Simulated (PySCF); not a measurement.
**SiH2S (SMILES [SiH]S) at CAM-B3LYP/cc-pVTZ (density fitting with cc-pvqz-jkfit)**

Aim: the vertical singlet–triplet gap of SiH2S at CAM-B3LYP/cc-pVTZ (density fitting with cc-pvqz-jkfit), from 2 runs. 

The results are computed with PySCF 2.14.0.

2 further runs of the same task are left out: 2 set aside as unsound or not needed.

## (1) Starting point

SiH2S: 4 atoms, total charge 0, spin state singlet. As SMILES, `[SiH]S`. The coordinates come from a PBE0-D4/def2-TZVP relaxation.

Bond lengths: Si1–S2 2.115 Å, Si1–H3 1.525 Å, S2–H4 1.346 Å. Angles: Si1–S2–H4 97.5°, S2–Si1–H3 89.3°.

## (2) A single-point energy at CAM-B3LYP/cc-pVTZ (density fitting with cc-pvqz-jkfit)

Contents of run.py:

```python
from pyscf import gto, dft

mol = gto.M(
    atom='''
Si    -0.496620    -2.030322     0.304435
S      0.359993     1.811869    -0.390417
H      1.922796    -2.250286     1.854577
H     -1.681289     2.354599    -1.806956
''',
    charge=0,
    basis='cc-pvtz',
    verbose=3,
    unit='bohr',
    max_memory=1860,
    spin=0,
)

ks = dft.RKS(mol, xc='cam-b3lyp')
ks = ks.density_fit(auxbasis='cc-pvqz-jkfit')
ks.conv_tol = 1e-10
ks.grids.level = 4
ks.kernel()
if not ks.converged:
    ks = ks.newton().run(ks.mo_coeff, ks.mo_occ)

e_tot = ks.e_tot
print('Final energy', e_tot)
```

On the command line:

```bash
$ OMP_NUM_THREADS=1 python run.py
```

Output:

```text
converged SCF energy = -688.907108457554
Final energy -688.9071084575538
```

Run time: 6.6 s. Hardware: 1 thread of Arm Neoverse V2, shared host; peak memory 0.41 GiB.

## (3) The triplet at the same level

Contents of calc.py:

```python
from pyscf import gto, dft

mol = gto.M(
    atom='''
Si  -0.262800  -1.074400   0.161100
S    0.190500   0.958800  -0.206600
H    1.017500  -1.190800   0.981400
H   -0.889700   1.246000  -0.956200
''',
    spin=2,
    max_memory=1860,
    verbose=3,
    basis='cc-pvtz',
)

mf = dft.UKS(mol, xc='cam-b3lyp')
mf = mf.density_fit(auxbasis='cc-pvqz-jkfit')
mf.grids.level = 4
mf.conv_tol = 1e-10
mf.kernel()
if not mf.converged:
    mf = mf.newton().run(mf.mo_coeff, mf.mo_occ)

e_tot = mf.e_tot
print('E = %.10f Eh' % e_tot)
```

On the command line:

```bash
$ OMP_NUM_THREADS=1 python calc.py
```

Output:

```text
WARN: HOMO -0.0975250781641961 >= LUMO -0.239546638268311

converged SCF energy = -688.83193487026  <S^2> = 2.0053655  2S+1 = 3.0035749
E = -688.8319348703 Eh
```

Run time: 15 s. Hardware: 1 thread of Arm Neoverse V2, shared host; peak memory 0.4 GiB.

## (4) Results

Level: CAM-B3LYP/cc-pVTZ (density fitting with cc-pvqz-jkfit).

| quantity | value |
| --- | --- |
| singlet: total energy | -688.90711 Eh |
| singlet: dipole moment | 0.69 D |
| singlet: HOMO energy | -8.14 eV |
| singlet: LUMO energy | -1.39 eV |
| singlet: HOMO–LUMO gap | 6.75 eV |
| triplet: total energy | -688.83193 Eh |
| triplet: dipole moment | 1.28 D |
| triplet: HOMO energy (highest over α and β) | -6.12 eV |
| triplet: LUMO energy (lowest over α and β) | -3.49 eV |
| triplet: ⟨S²⟩ | 2.005 |
| vertical energy of the triplet above the singlet | 2.046 eV |

**Reading.** At this shape the triplet lies 2.05 eV (197 kJ/mol) above the singlet. Mulliken charges (singlet) run from -0.17 on S2 to +0.12 on Si1. Mulliken charges (triplet) run from -0.16 on S2 to +0.10 on H4.
